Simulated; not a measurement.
Frontier orbitals of C$_{3}$H$_{3}$FOS, SMILES `FC1CC(=S)O1`.

```xyz
9

F    -1.259    0.127    1.624
C    -0.885    0.306    0.341
C     0.068   -0.742   -0.212
C     1.027    0.419   -0.294
S     2.509    0.698   -0.818
O     0.141    1.302    0.249
H    -1.762    0.594   -0.242
H     0.350   -1.502    0.516
H    -0.190   -1.202   -1.164
```

The species carries charge 0 and has multiplicity 1. The structure was optimised at the PBE0-D4/def2-TZVP level. Basis def2-TZVPP, the Gaussian-basis code of the program.

```tsv
functional	HOMO (eV)	LUMO (eV)	gap (eV)
PBE	-5.75	-2.62	3.13
revPBE	-5.69	-2.54	3.15
B97M-V	-6.05	-2.42	3.63
PBE0	-6.98	-1.72	5.26
r2SCANh	-6.46	-2.15	4.31
r2SCAN0	-7.15	-1.64	5.51
HSE06 (plane-wave form)	-6.58	-2.10	4.48
ωB97X-V	-9.33	0.50	9.83
ωB97M-V	-9.17	0.47	9.64
```

A quarter of exact exchange (PBE0) shifts PBE's HOMO by −1.23 eV and its LUMO by +0.90 eV; full exchange at long range (ωB97M-V) shifts them by −3.42 and +3.08 eV. The gap opens from 3.14 to 9.64 eV, since occupied levels lose self-interaction and empty ones feel all the electrons. A positive LUMO is unbound and depends on the basis.

Wall times of runs on this molecule (9 atoms): PBE0-D4/def2-TZVPP single point, 2.5 s; wB97X-V/def2-TZVPP single point, 5.5 s; wB97M-V/def2-TZVPP single point, 8 s; PBE0-D4/def2-TZVP vibrational analysis, 2 min. They ran on 4 threads of AMD EPYC 7B13. The hosts were shared with other jobs. The program was a development build.
